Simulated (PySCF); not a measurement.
Gas-phase reaction: 2 SiF3OH + Si2H6 → 4 SiH2 + 2 FO + 4 F

Method: PySCF energies plus ideal-gas RRHO corrections (1 bar). † marks an energy on the PBE0/def2-TZVP geometry and frequencies; other levels use their own. CCSD(T) freezes the core. 6-31G* has spherical d functions here. Open shells (unrestricted): FO (multiplicity 2, electronic degeneracy 4), F (multiplicity 2, electronic degeneracy 6); the rest are closed-shell singlets. Spin-orbit splitting is ignored; it lowers the true energy and changes the entropy of FO, F. B3LYP is the form with VWN-RPA correlation. SiF3OH: computed as isolated molecules; such fragments, hydroxides, amides, oligomers or adducts are transient or little studied in the gas. CCSD(T) isn't extrapolated to the basis-set limit; its ΔH°(298 K) is 4224.7 kJ in def2-SVP and 4525.2 kJ in def2-TZVPP. The harmonic model lacks anharmonicity and excited electronic states, which grow with temperature; levels with a mode under 35 cm⁻¹ are left out. Internal rotation in SiF3OH, Si2H6 is treated as a harmonic vibration of one conformer, which makes the entropy rough.

| level | ΔE electronic, kJ | ΔH°(298 K), kJ | ΔS°(298 K), J/K | ΔG°(800 K), kJ |
|---|---|---|---|---|
| B3LYP/6-31G* | 4399 | 4314 | 992 | 3519 |
| BLYP/def2-TZVP† | 4436 | 4352 | 999 | 3552 |
| CCSD(T)/def2-TZVPP† | 4609 | 4525 | 999 | 3725 |
| PBE0/def2-QZVP† | 4616 | 4532 | 999 | 3732 |
| PBE0/def2-TZVP | 4585 | 4501 | 999 | 3701 |
| ωB97X-V/def2-TZVP† | 4632 | 4547 | 999 | 3747 |
ΔH° is lowest at B3LYP/6-31G* and highest at ωB97X-V/def2-TZVP†. No reference value is set beside these.
